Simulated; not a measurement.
```yaml
crystal:
  periodic: [false, false, false]
  atoms:
    - {symbol: O, position_ang: [-0.645041, 0.104321, -1.002297]}
    - {symbol: C, position_ang: [-0.228573, -0.088073, 0.299733]}
    - {symbol: O, position_ang: [1.109261, 0.135702, 0.475783]}
    - {symbol: F, position_ang: [-0.537593, -1.383742, 0.569945]}
    - {symbol: H, position_ang: [-0.464330, 1.019366, -1.237604]}
    - {symbol: H, position_ang: [-0.755152, 0.546275, 1.020388]}
    - {symbol: H, position_ang: [1.582629, -0.401951, -0.171748]}
basis:
  gaussian: {orbitals: x2c-TZVPPall}
hamiltonian: {xc: {name: HF}}
correlation: {active_space: {window: {electrons: 40, orbitals: 30}}}
output: {forces: true}
```

```sh
$ dft run in.yaml --threads 2 --pin off --events-out ev --progress --plain --max-ram 4352MiB
```

Shortened log:

```
Functional definition: HF
1058 factors; integrals over basis functions are off by at most 6.1e-4 eV
mean field evaluation 1: about -7863.6296 eV, gradient 4.5e1 eV
mean field evaluation 2: about -7863.8244 eV, gradient 4.5e1 eV
mean field evaluation 4: about -7867.3170 eV, gradient 3.1e0 eV
mean field evaluation 8: about -7867.3574 eV, gradient 1.9e-1 eV
mean field -7867.35756342 eV, -289.1200577692 hartree, gradient 2.5e-6 eV, S^2 0.000000; 0 other end points of the search recorded, 0 dependent functions left out
reference -7867.35756342 eV, -289.1200577692 hartree; 17, 17 occupied and 149, 149 virtual orbitals, 1058 factors
Error: 40 electrons in 30 orbitals form no window around the highest filled level of the reference
```

Problem. What is wrong with this run?

Solution. The active space doesn't fit the electrons. The run stopped with an error.

The run that failed lasted 1.4 s of wall time on 2 threads of Arm Neoverse V1. The host was shared, so the time is rough. The program was a development build.
